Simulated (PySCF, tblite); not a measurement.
Q: Write Cartesian coordinates for `C[C@@H]1C=C[C@H]1F` as optimised with GFN2-xTB.

A: 
```
atom  x, y, z in Å
C1    -1.570    0.320   -0.358
C2    -0.278    0.253    0.438
C3     0.931    0.959   -0.132
C4     1.680   -0.138   -0.200
C5     0.576   -1.039    0.285
F6     0.814   -1.729    1.449
H7    -1.992    1.321   -0.303
H8    -2.297   -0.384    0.039
H9    -1.385    0.080   -1.403
H10   -0.460    0.488    1.488
H11    1.085    1.988   -0.396
H12    2.692   -0.354   -0.486
H13    0.198   -1.766   -0.439
```

Orientation and origin are arbitrary. Atoms count from 1 in this order. The 4-membered ring C2–C3–C4–C5 has internal angles of 84.9° to 94.9°; it is almost planar, 0.02 Å rms from its mean plane, widest ring torsion 3°. The 5 C–C bonds span 1.330 Å (C3=C4, drawn double) to 1.556 Å (C2–C5, drawn single), a spread of 0.226 Å.

Bonds between heavy atoms (Å): C1–C2 1.519, C2–C3 1.511, C3=C4 1.330, C4–C5 1.505, C5–F6 1.374, C2–C5 1.556.

Structure optimised with GFN2-xTB, isolated species.

Point group: C1 (no symmetry element, even within 0.4 Å). Its GFN2-xTB frequencies are all real (lowest 155 cm⁻¹).

All values are computed, not measured.

Run time: one of the runs behind this, the B3LYP/pcJ-1 indirect spin-spin coupling run (13 atoms in its input), took 38 s on one thread (processor not recorded).
